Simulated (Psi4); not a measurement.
**P2H2 (SMILES [H]/P=P/[H]) at PBE/aug-cc-pVTZ (sweep point 11)**

Aim: the vertical ionisation energy of P2H2 at PBE/aug-cc-pVTZ (sweep point 11), from 2 runs. 

Program for the calculation: Psi4 1.11.

**1. The structure to begin with**

The species is P2H2 (4 atoms), meant as a singlet with charge 0. As SMILES, `[H]/P=P/[H]`. The shape is that of a GFN2-xTB optimisation.

Bond lengths: P1–P2 2.016 Å, P1–H3 1.403 Å, P2–H4 1.403 Å. Angles: P1–P2–H4 94.8°, P2–P1–H3 94.8°.

**2. A single-point energy at PBE/aug-cc-pVTZ (sweep point 11)**

input.dat

```
memory 1600 MB

molecule geom {
  0 1
  P     -0.024370    -1.003630     0.088350
  P      0.024420     1.003540    -0.088260
  H      1.037260    -1.067570     1.003320
  H     -1.037310     1.067660    -1.003410
  symmetry c1
}

set {
  reference            rks
  puream               true
  scf_type             pk
  dft_radial_points    99
  dft_spherical_points 590
}

e, wfn = energy("pbe/aug-cc-pVTZ", return_wfn=True)
print_variables()
```

On the command line:

```bash
psi4 -i input.dat -o output.dat -n 1
```

output.dat:

```text
[...]
  Running in c1 symmetry.
[...]
  Nuclear repulsion =   76.759456495580409
[...]
  Multiplicity = 1
[...]
  Nalpha       = 16
  Nbeta        = 16
[...]
    Number of basis functions: 146
[...]
   @RKS iter   1:  -683.47471551760543   -1.40526e-01   3.32211e-03 DIIS/ADIIS
[...]
   @RKS iter   8:  -683.59173011571659   -7.84311e-08   2.95489e-07 DIIS
[...]
    Orbital Energies [Eh]
    ---------------------
    Doubly Occupied:
       1A    -76.349031     2A    -76.349018     3A     -6.327524
       4A     -6.327333     5A     -4.546683     6A     -4.546594
       7A     -4.544100     8A     -4.543690     9A     -4.541027
      10A     -4.540493    11A     -0.634538    12A     -0.499460
      13A     -0.328409    14A     -0.325747    15A     -0.256328
      16A     -0.233447
[...]
  @RKS Final Energy:  -683.59173011571659
   => Energetics <=
    Nuclear Repulsion Energy =             76.7594564955804088
    One-Electron Energy =               -1097.7479418528905626
    Two-Electron Energy =                 384.2295085645021686
    DFT Exchange-Correlation Energy =     -46.8327533229086370
    Empirical Dispersion Energy =           0.0000000000000000
    VV10 Nonlocal Energy =                  0.0000000000000000
    Total Energy =                       -683.5917301157165866
[...]
 Multipole Moments:
 ------------------------------------------------------------------------------------
     Multipole            Electronic (a.u.)      Nuclear  (a.u.)        Total (a.u.)
 ------------------------------------------------------------------------------------
 L = 1.  Multiply by 2.5417464519 to convert [e a0] to [Debye]
 Dipole X            :          0.0001490           -0.0000937            0.0000553
 Dipole Y            :         -0.0001942            0.0001686           -0.0000256
 Dipole Z            :          0.0002190           -0.0001686            0.0000503
 Magnitude           :                                                    0.0000791
[...]
```

Run time: 36 s. Hardware: 1 thread of AMD EPYC 7R43 (Zen 3), shared host; peak memory 1.4 GiB.

**3. The doublet cation**

job.dat

```
memory 1.6 GB

molecule mol {
  1 2
  P     -0.024370    -1.003630     0.088350
  P      0.024420     1.003540    -0.088260
  H      1.037260    -1.067570     1.003320
  H     -1.037310     1.067660    -1.003410
  symmetry c1
}

set {
  basis aug-cc-pVTZ
  reference uks
  puream true
  scf_type pk
  dft_radial_points 99
  dft_spherical_points 590
  maxiter 150
}

e_tot = energy("pbe")
```

On the command line:

```bash
psi4 -n 1 job.dat job.out
```

job.out:

```text
[...]
  Running in c1 symmetry.
[...]
  Nuclear repulsion =   76.759456495580409
[...]
  Multiplicity = 2
[...]
  Nalpha       = 16
  Nbeta        = 15
[...]
    Number of basis functions: 146
[...]
   @UKS iter   1:  -683.18539887285851    1.48791e-01   2.53815e-03 ADIIS/DIIS
[...]
   @UKS iter   9:  -683.24098115632864   -2.16294e-08   1.32852e-07 DIIS
[...]
   @S^2 Observed:                7.558217367E-01
[...]
    Orbital Energies [Eh]
    ---------------------
    Alpha Occupied:
       1A    -76.636308     2A    -76.636293     3A     -6.611447
       4A     -6.611260     5A     -4.831101     6A     -4.830300
       7A     -4.829008     8A     -4.828921     9A     -4.825584
      10A     -4.825446    11A     -0.898299    12A     -0.762251
      13A     -0.595740    14A     -0.579133    15A     -0.512010
      16A     -0.503003
    Alpha Virtual:
      17A     -0.386771    18A     -0.253709    19A     -0.241881
      20A     -0.202122    21A     -0.162336    22A     -0.145482
      23A     -0.121919    24A     -0.121209    25A     -0.116029
[...]
  @UKS Final Energy:  -683.24098115632864
   => Energetics <=
    Nuclear Repulsion Energy =             76.7594564955804088
    One-Electron Energy =               -1089.0086373586223090
    Two-Electron Energy =                 375.5487196060149699
    DFT Exchange-Correlation Energy =     -46.5405198993017066
    Empirical Dispersion Energy =           0.0000000000000000
    VV10 Nonlocal Energy =                  0.0000000000000000
    Total Energy =                       -683.2409811563286439
[...]
 Multipole Moments:
 ------------------------------------------------------------------------------------
     Multipole            Electronic (a.u.)      Nuclear  (a.u.)        Total (a.u.)
 ------------------------------------------------------------------------------------
 L = 1.  Multiply by 2.5417464519 to convert [e a0] to [Debye]
 Dipole X            :          0.0000547           -0.0000937           -0.0000390
 Dipole Y            :         -0.0000932            0.0001686            0.0000754
 Dipole Z            :          0.0001010           -0.0001686           -0.0000676
 Magnitude           :                                                    0.0001086
[...]
```

Wall time 64 s (1 thread of AMD EPYC 7R43 (Zen 3), shared host); peak memory 1.4 GiB.

**4. Results**

At PBE/aug-cc-pVTZ (sweep point 11):

| quantity | value |
| --- | --- |
| singlet P2H2: total energy | -683.59173 Eh |
| singlet P2H2: dipole moment | 0.00 D |
| singlet P2H2: HOMO energy | -6.35 eV |
| singlet P2H2: LUMO energy | -3.74 eV |
| singlet P2H2: HOMO–LUMO gap | 2.62 eV |
| doublet cation: total energy | -683.24098 Eh |
| doublet cation: HOMO energy (highest over α and β) | -13.54 eV |
| doublet cation: LUMO energy (lowest over α and β) | -12.74 eV |
| doublet cation: ⟨S²⟩ | 0.756 |
| vertical ionisation energy (to the doublet cation) | 9.544 eV |

**Reading.** Removing an electron at fixed nuclei costs 9.54 eV (921 kJ/mol). The negative HOMO energy of the first species, 6.35 eV, lies 3.19 eV below that difference.
